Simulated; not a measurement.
Input (CCSD(T)/aug-cc-pVDZ):

Input:
```yaml
crystal:
  periodic: [false, false, false]
  atoms:
    - {symbol: C, position_ang: [-0.14705728, -0.01302798, 0.65292698]}
    - {symbol: F, position_ang: [0.01653730, 1.14223575, -0.25159314]}
    - {symbol: F, position_ang: [-0.01718667, -1.12927050, -0.30451251]}
    - {symbol: H, position_ang: [0.88818797, -0.03851944, 1.08738899]}
basis:
  gaussian:
    orbitals: aug-cc-pVDZ
total_charge: -1
magnetization: {spin_polarized: false}
correlation: {method: ccsd_t, electrons: outside_noble_gas}
output: {forces: true}
```

Output:

```
Functional definition: HF
integrals: 0.06 GiB planned
741 factors; integrals over basis functions are off by at most 6.2e-4 eV
mean field: 0.16 GiB planned
mean field evaluation 1: about -6455.0839 eV, gradient 2.3e1 eV
mean field evaluation 2: about -6455.0853 eV, gradient 2.3e1 eV
mean field evaluation 4: about -6456.5112 eV, gradient 2.3e0 eV
mean field evaluation 8: about -6456.5587 eV, gradient 8.8e-2 eV
mean field evaluation 16: about -6456.5482 eV, gradient 1.0e0 eV
mean field -6456.55878703 eV, -237.2741590107 hartree, gradient 2.0e-6 eV, S^2 0.000000; 0 other end points of the search recorded, 0 dependent functions left out
3 core orbitals not correlated
reference -6456.55878703 eV, -237.2741590107 hartree; 10, 10 occupied and 65, 65 virtual orbitals, 741 factors
densities: 0.29 GiB planned
second order -15.45598349 eV of doubles, -0.00000000 eV of singles
coupled cluster: 0.22 GiB planned
cycle   1  -15.32297821 eV  change    1.3e-1 eV  update   1.1e-1
cycle   2  -15.73387164 eV  change   -4.1e-1 eV  update   3.4e-2
cycle   3  -15.84597142 eV  change   -1.1e-1 eV  update   1.8e-2
cycle   4  -15.83751520 eV  change    8.5e-3 eV  update   4.2e-3
cycle   5  -15.83314623 eV  change    4.4e-3 eV  update   2.4e-3
cycle   6  -15.83419945 eV  change   -1.1e-3 eV  update   9.6e-4
cycle   7  -15.83434178 eV  change   -1.4e-4 eV  update   5.0e-4
cycle   8  -15.83405735 eV  change    2.8e-4 eV  update   2.3e-4
cycle   9  -15.83405596 eV  change    1.4e-6 eV  update   1.2e-4
cycle  10  -15.83414885 eV  change   -9.3e-5 eV  update   5.6e-5
cycle  11  -15.83410198 eV  change    4.7e-5 eV  update   2.9e-5
cycle  12  -15.83411070 eV  change   -8.7e-6 eV  update   1.5e-5
cycle  13  -15.83411935 eV  change   -8.6e-6 eV  update   5.3e-6
perturbative correction -0.47306877 eV, -0.0173849565 hartree
the calculation of the forces begins
Total energy: -6472.86597515 eV, -237.8734371205 hartree
Atom 0 at    -0.147057    -0.013028     0.652927 Å, force    -0.373248    -0.005584     0.477552 eV/Å
Atom 1 at     0.016537     1.142236    -0.251593 Å, force     0.041720     0.361111    -0.305179 eV/Å
Atom 2 at    -0.017187    -1.129271    -0.304513 Å, force     0.031198    -0.347589    -0.321690 eV/Å
Atom 3 at     0.888188    -0.038519     1.087389 Å, force     0.300330    -0.007938     0.149317 eV/Å
Dipole moment:     0.387491     0.000255    -0.257868 e Å
```
